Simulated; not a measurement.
Born–Oppenheimer molecular dynamics of BH₄NO (7 atoms, charge 0, multiplicity 1). It starts from a relaxed structure.

The calculation used an electronic-structure code, RKS CAM-B3LYP-D4/def2-SVP.

| Property | Result |
| --- | --- |
| ensemble | NVT, Langevin thermostat |
| time step | 0.25 fs |
| steps asked | 250 |
| set temperature | 200 K |
| friction | 0.01 /fs |
| temperature schedule | 62 steps to 200 K, then 188 steps to 600 K |
| seed | 878041 |

Frames 2.5 fs apart, positions in Å, forces in eV/Å.

Velocities at 20 fs (Å/ps):

```
B 0.21 0.03 2.59
N -0.99 0.11 -3.89
H 9.57 6.03 18.33
H 12.68 -6.16 -4.11
H 5.40 1.07 -13.65
O 2.83 -1.36 1.89
H 4.62 2.58 -0.97
```

```xyz
7
Properties=species:S:1:pos:R:3:forces:R:3 time_fs=20 energy_less_start_eV=0.076 T=83
B 0.044 -0.074 0.035 0.74 0.59 0.22
N -0.053 -0.044 1.434 -0.51 -0.17 0.69
H -0.911 -0.299 1.952 0.75 0.32 -0.41
H 0.677 0.345 2.019 -0.02 -0.21 -0.03
H 1.101 0.201 -0.525 -0.36 -0.11 0.26
O -1.018 -0.322 -0.749 0.70 -0.12 -1.47
H -1.814 -0.530 -0.301 -1.30 -0.29 0.74
7
Properties=species:S:1:pos:R:3:forces:R:3 time_fs=22.5 energy_less_start_eV=0.065 T=101
B 0.046 -0.072 0.041 0.79 0.49 -0.57
N -0.055 -0.046 1.426 0.57 0.25 1.28
H -0.869 -0.279 1.985 -0.03 0.05 -0.25
H 0.700 0.320 2.004 -0.13 -0.26 -0.21
H 1.103 0.196 -0.554 -0.54 -0.14 0.53
O -1.011 -0.327 -0.747 -0.68 -0.42 -0.80
H -1.831 -0.531 -0.286 0.01 0.04 0.02
7
Properties=species:S:1:pos:R:3:forces:R:3 time_fs=25 energy_less_start_eV=0.093 T=102
B 0.051 -0.066 0.043 0.04 0.15 -0.77
N -0.054 -0.046 1.422 1.17 0.38 0.70
H -0.829 -0.240 2.012 -0.99 -0.25 0.20
H 0.719 0.285 1.973 0.41 0.02 0.16
H 1.083 0.187 -0.556 -0.11 -0.03 0.39
O -1.006 -0.335 -0.749 -1.66 -0.53 -0.06
H -1.849 -0.522 -0.263 1.13 0.25 -0.62
7
Properties=species:S:1:pos:R:3:forces:R:3 time_fs=27.5 energy_less_start_eV=0.075 T=124
B 0.059 -0.058 0.039 -1.03 -0.28 -0.47
N -0.050 -0.046 1.420 0.00 0.08 0.84
H -0.845 -0.214 2.030 -0.06 -0.04 -0.44
H 0.742 0.250 1.943 0.74 0.19 0.57
H 1.066 0.176 -0.534 0.63 0.16 -0.06
O -1.007 -0.346 -0.752 0.33 0.03 -0.77
H -1.813 -0.500 -0.271 -0.61 -0.15 0.32
7
Properties=species:S:1:pos:R:3:forces:R:3 time_fs=30 energy_less_start_eV=0.078 T=119
B 0.061 -0.052 0.028 -1.24 -0.49 0.04
N -0.046 -0.044 1.421 0.68 0.40 1.38
H -0.869 -0.192 2.027 0.67 0.09 -0.73
H 0.798 0.225 1.943 -0.69 -0.23 -0.13
H 1.080 0.167 -0.520 0.67 0.18 -0.21
O -1.009 -0.359 -0.757 0.81 0.24 -0.83
H -1.807 -0.486 -0.268 -0.90 -0.20 0.48
7
Properties=species:S:1:pos:R:3:forces:R:3 time_fs=32.5 energy_less_start_eV=0.063 T=120
B 0.057 -0.049 0.013 -0.13 -0.37 0.63
N -0.039 -0.039 1.426 1.61 0.51 -0.40
H -0.854 -0.173 1.993 -0.38 -0.09 0.23
H 0.818 0.191 1.941 -0.68 -0.15 -0.04
H 1.126 0.162 -0.526 -0.23 0.01 0.08
O -1.010 -0.370 -0.761 -1.22 0.02 0.21
H -1.841 -0.481 -0.236 1.04 0.06 -0.71
7
Properties=species:S:1:pos:R:3:forces:R:3 time_fs=35 energy_less_start_eV=0.078 T=113
B 0.053 -0.045 0.002 0.79 -0.27 1.03
N -0.028 -0.032 1.427 0.49 0.21 -1.76
H -0.850 -0.172 1.969 -0.75 -0.17 0.50
H 0.798 0.135 1.954 0.59 0.20 0.59
H 1.162 0.164 -0.524 -0.82 -0.09 0.20
O -1.012 -0.377 -0.760 -0.66 0.17 -0.22
H -1.825 -0.477 -0.236 0.36 -0.05 -0.34
7
Properties=species:S:1:pos:R:3:forces:R:3 time_fs=37.5 energy_less_start_eV=0.063 T=151
B 0.055 -0.042 -0.005 0.47 -0.43 1.17
N -0.014 -0.026 1.420 -0.52 0.01 -0.05
H -0.871 -0.188 1.973 0.66 0.08 -0.51
H 0.804 0.087 2.008 -0.06 0.11 -0.15
H 1.143 0.150 -0.517 -0.36 0.03 -0.09
O -1.017 -0.383 -0.761 0.63 0.41 -0.79
H -1.804 -0.490 -0.246 -0.82 -0.20 0.41
7
Properties=species:S:1:pos:R:3:forces:R:3 time_fs=40 energy_less_start_eV=0.094 T=127
B 0.056 -0.043 -0.007 -0.47 -0.64 1.28
N 0.002 -0.018 1.412 -0.19 -0.04 1.02
H -0.864 -0.188 1.955 0.70 0.10 -0.57
H 0.812 0.054 2.054 -0.67 0.09 -0.94
H 1.093 0.140 -0.519 0.70 0.22 -0.60
O -1.021 -0.389 -0.764 -0.44 0.27 0.14
H -1.827 -0.517 -0.234 0.37 -0.01 -0.32
7
Properties=species:S:1:pos:R:3:forces:R:3 time_fs=42.5 energy_less_start_eV=0.089 T=158
B 0.052 -0.049 -0.002 -0.32 -0.60 0.75
N 0.015 -0.009 1.407 0.10 0.10 -0.52
H -0.821 -0.192 1.909 -1.06 -0.22 0.50
H 0.782 0.042 2.051 0.59 0.22 -0.16
H 1.072 0.115 -0.547 0.81 0.26 -0.57
O -1.026 -0.391 -0.764 -0.32 0.24 0.21
H -1.831 -0.538 -0.244 0.21 0.00 -0.22
7
Properties=species:S:1:pos:R:3:forces:R:3 time_fs=45 energy_less_start_eV=0.078 T=199
B 0.047 -0.063 0.009 0.48 -0.35 -0.60
N 0.027 -0.001 1.405 -0.47 -0.03 -0.47
H -0.821 -0.206 1.885 -0.83 -0.16 0.57
H 0.793 0.052 2.036 0.85 0.21 0.18
H 1.069 0.095 -0.611 0.09 0.15 0.10
O -1.033 -0.387 -0.763 0.70 0.35 -0.24
H -1.825 -0.573 -0.278 -0.82 -0.17 0.45
7
Properties=species:S:1:pos:R:3:forces:R:3 time_fs=47.5 energy_less_start_eV=0.137 T=209
B 0.046 -0.074 0.016 0.74 -0.20 -1.48
N 0.039 0.003 1.403 -1.31 -0.47 1.61
H -0.866 -0.226 1.897 1.54 0.42 -0.50
H 0.848 0.074 2.032 -0.54 0.03 -0.60
H 1.065 0.079 -0.681 -0.42 0.08 0.72
O -1.040 -0.379 -0.758 -0.64 -0.16 0.44
H -1.867 -0.628 -0.301 0.63 0.28 -0.19
```

Of the whole run (62 fs, mean temperature of the second half 200 K): The schedule's set-point averaged 467 K over the second half and the system 200 K, so it lags behind the ramp. A run of 0.062 ps of so small a system gives no equilibrium averages.

The run took 6.5 min on 1 thread of Arm Neoverse V1, on a shared host, peak memory 0.11 GiB.
